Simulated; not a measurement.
A nudged elastic band was laid between two geometries of AlH2O (4 atoms, charge 0, multiplicity 2).

Method: UKS B3LYP-D4/def2-mTZVP.

```
movable images  : 7
climbing image  : yes
spring          : 5.0 eV/Å²
optimiser       : quadratic models (default)
start path      : through a guess of the saddle point
force threshold : 0.05 eV/Å
iteration limit : 60
end points      : relaxed
```

First end point:

```xyz
4
Properties=species:S:1:pos:R:3
O 0.380 -0.696 0.733
Al 0.207 0.918 0.188
H 0.041 -1.465 0.261
H -0.572 1.183 -1.201
```

Last end point:

```xyz
4
Properties=species:S:1:pos:R:3
O 0.031 -0.899 0.160
Al 0.160 0.811 0.122
H 0.393 -1.444 0.867
H -0.529 1.473 -1.169
```

(1) What changes between the two ends?

(2) What energy profile does the band end with?

(3) What is the geometry of the highest image?

(4) What are the harmonic wavenumbers there?

## Answers

(1) No bond is made or broken. The dihedral H3–O1–Al2–H4 goes from 0 to 180°.

(2) The forces met the threshold. The highest image is number 3 of 0 to 8, 9.0 kJ/mol above the first end and 14.9 kJ/mol above the last; the last end lies 5.8 kJ/mol below the first. A vibrational analysis at the climbing image gives one clearly imaginary mode, 403i cm⁻¹: a first-order saddle point.

```csv
image,path coordinate (Å),energy (kJ/mol),dihedral H3–O1–Al2–H4 (°)
0,0.00,0.0,0
1,0.20,2.2,23
2,0.39,6.7,54
3,0.58,9.0,86
4,0.73,7.5,108
5,0.87,3.5,128
6,1.01,-1.0,146
7,1.16,-4.5,163
8,1.30,-5.8,180
```

(3) 
```xyz
4
Properties=species:S:1:pos:R:3
O -0.029 -0.732 0.639
Al 0.151 0.889 0.140
H 0.456 -1.543 0.467
H -0.522 1.326 -1.266
```

(4) 403i, 450, 577, 830, 1734, 3904 cm⁻¹.

The run took 2.3 min on 1 CPU thread of a shared host.
